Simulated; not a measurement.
Reaction (hydrogenolysis of a C–O bond): `CC(O)O` + H₂ → ethanol + H₂O

Calculated with an electronic-structure code (gas phase, PBE0-D4/def2-TZVP geometries, no zero-point term in ΔE). CBS: MP2 limit from def2 TZ/QZ plus the TZ coupled-cluster correction, frozen cores. This one scheme is used for every species. Functionals use def2-TZVPP. HSE06 is defined as in plane-wave codes. One conformer a species, not always the lowest.

CCSD(T)/CBS gives -55.4 kJ/mol.

Q: Another level gave -51.5 kJ/mol. Which?
A. HSE06-D4/def2-TZVPP
B. HF/def2-TZVPP
C. BLYP-D4/def2-TZVPP
D. BHLYP/def2-TZVPP

A: A. HSE06-D4 -51.5, BLYP-D4 -46.2, BHLYP -56.8, HF/def2-TZVPP -61.2 kJ/mol.

Largest T1 diagnostic among the species: 0.010.

Leaving LDA and LC-ωPBE aside and taking each functional with its dispersion term where it has one, the values, not all of them listed here, spread over 9.6 kJ/mol, from BHLYP-D4 to r2SCAN-D4. LDA lies +13.2 kJ/mol from PBE without D4. From BLYP to BHLYP (50 % exact exchange), in def2-TZVPP and without D4, ΔE moves by −4.0 kJ/mol.

CCSD(T)/CBS has its own doubt, a few kJ/mol and more with outer-core shells, so smaller differences from it don't rank the levels.

Wall times of runs on species here (2 to 10 atoms): BLYP-D4/def2-TZVPP single point (4 runs), 0.1 to 2.3 s each; PBE0-D4/def2-TZVP vibrational analysis (4 runs), 0.15 s to 2 min each. They ran on 2 threads of Arm Neoverse V1 (where recorded). Some hosts were shared with other jobs. The program was a development build.
